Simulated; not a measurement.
For hcp La (model structure), PBE (PAW) gives:

equilibrium lattice constant a: 3.782 Å
lattice parameter c: 6.106 Å

**Question.** What does HSE06 (PAW) give for the same quantities?

**Answer.** 
- lattice constant a: 3.852 Å (rises by 1.9 %)
- lattice parameter c: 6.177 Å (rises by 1.2 %)

Changes are worked out from the printed values.

Unless a cell is named, each level is at its own relaxed cell (PBE 37.81, HSE06 39.69 Å³/atom).

Caveats: exact exchange on metals is sensitive to the k mesh, and HSE06 ran on a coarser one (12×12×4) than PBE (24×24×12), so part of the change, and of the difference between a and c, may come from the mesh. The program's density-functional and Hartree–Fock values are scalar-relativistic unless marked +SOC, with PAW data made under PBE.

The simple hcp cell with two atoms is a model: lanthanum's stable phase at room temperature is double hcp, which has the same space group but another stacking.

The program is a code for electronic structure.
